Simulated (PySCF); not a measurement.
The scaffold NC-X carries different groups X. Gas-phase values, no solvent. Strings in code marks are SMILES.

These are PBE-D3(BJ)/def2-TZVP // B3LYP-D3(BJ)/def2-TZVP (PySCF) values and carry that method's errors. All candidates: neutral, multiplicity 1. 

```yaml
HOMO: -8.79 eV
LUMO: -3.29 eV
dipole_moment: 0.58 D
```

Problem. Say which member has these values.
A. `[C-]#[N+]C#N`
B. `C=CC#N`
C. `N#CN`
D. `CSC#N`

Solution. A, `[C-]#[N+]C#N`. The others give `C=CC#N`: -7.34 eV, -2.69 eV, 3.88 D; `CSC#N`: -6.46 eV, -1.88 eV, 4.21 D; `N#CN`: -6.62 eV, -0.67 eV, 4.63 D
